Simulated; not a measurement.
Input file:

```yaml
crystal:
  periodic: [false, false, false]
  atoms:
    - {symbol: C, position_ang: [0.000004, -0.345038, 1.414941]}
    - {symbol: Al, position_ang: [0.000048, -0.055321, -0.511963]}
    - {symbol: S, position_ang: [0.000001, -0.170575, -2.933222]}
    - {symbol: H, position_ang: [-0.000053, 0.570934, 2.030244]}
basis:
  gaussian: {orbitals: "6-31G*"}
magnetization: {spin_polarized: true, initial_magnetization: 0}
hamiltonian: {xc: hf}
scf: {lower_state_search: full}
output: {forces: true, orbitals: {seedname: orbitals}}
```

```sh
$ dft run in.yaml --threads 1 --pin off --events-out ev --progress --plain --max-ram 2393MiB
```

The program prints:

```
505 factors; integrals over basis functions are off by at most 9.7e-4 eV
mean field evaluation 1: about -18436.2503 eV, gradient 2.1e1 eV
mean field evaluation 2: about -18436.2650 eV, gradient 2.1e1 eV
mean field evaluation 4: about -18440.5364 eV, gradient 3.4e0 eV
mean field evaluation 8: about -18440.8309 eV, gradient 6.9e-1 eV
mean field evaluation 16: about -18441.0775 eV, gradient 1.4e0 eV
mean field evaluation 32: about -18442.0503 eV, gradient 3.2e-1 eV
mean field evaluation 64: about -18442.3182 eV, gradient 6.5e-1 eV
mean field evaluation 96: about -18442.4087 eV, gradient 5.0e-2 eV
mean field evaluation 128: about -18442.3429 eV, gradient 4.4e-5 eV
mean field evaluation 160: about -18435.4506 eV, gradient 1.8e1 eV
...
mean field evaluation 608: about -18438.6503 eV, gradient 6.7e0 eV
mean field evaluation 640: about -18437.3278 eV, gradient 9.9e0 eV
mean field evaluation 672: about -18440.8534 eV, gradient 3.5e-1 eV
mean field evaluation 704: about -18435.0762 eV, gradient 1.0e1 eV
mean field evaluation 736: about -18437.1583 eV, gradient 8.9e0 eV
mean field evaluation 768: about -18441.8852 eV, gradient 4.5e-1 eV
mean field evaluation 800: about -18439.2026 eV, gradient 1.1e-2 eV
mean field evaluation 832: about -18441.8032 eV, gradient 5.0e-4 eV
mean field evaluation 864: about -18441.7794 eV, gradient 5.6e-1 eV
mean field evaluation 896: about -18438.9613 eV, gradient 1.0e0 eV
mean field -18442.40919669 eV, -677.7460372643 hartree, gradient 1.9e-6 eV, S^2 1.787940; 17 other end points of the search recorded, 0 dependent functions left out
the calculation of the forces begins
reference -18442.40919669 eV, -677.7460372643 hartree; 18, 18 occupied and 37, 37 virtual orbitals, 505 factors
Total energy: -18442.40919669 eV, -677.7460372643 hartree
Atom 0 at     0.000004    -0.345038     1.414941 Å, force    -0.000150     0.154161    -0.577870 eV/Å
Atom 1 at     0.000048    -0.055321    -0.511963 Å, force     0.000122     1.102492    -0.750038 eV/Å
Atom 2 at     0.000001    -0.170575    -2.933222 Å, force    -0.000037    -0.577784     1.387490 eV/Å
Atom 3 at    -0.000053     0.570934     2.030244 Å, force     0.000065    -0.678868    -0.059583 eV/Å
Dipole moment:    -0.000018    -0.107478     0.297274 e Å
```

Forces (eV/Å):
```
C    0.000  0.154 -0.578
Al   0.000  1.102 -0.750
S    0.000 -0.578  1.387
H    0.000 -0.679 -0.060
```

Ran on 1 thread of Arm Neoverse V1, shared host: 8.5 s wall, 0.11 GiB peak host memory.
